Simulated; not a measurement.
Surface energy of the (110) face (lowest termination tried) of rock-salt SrO at several levels of theory

No measured value is used here.

Put these levels in order of the surface energy of the (110) face (lowest termination tried) that they give for rock-salt SrO, smallest first: PBE, PBEsol, r²SCAN.

PBE (1.14 J/m²), PBEsol (1.24 J/m²), r²SCAN (1.32 J/m²)

Computed faces are unreconstructed. Each level is taken at its own relaxed cell. The program's density-functional and Hartree–Fock values are scalar-relativistic unless marked +SOC, with PAW data made under PBE.
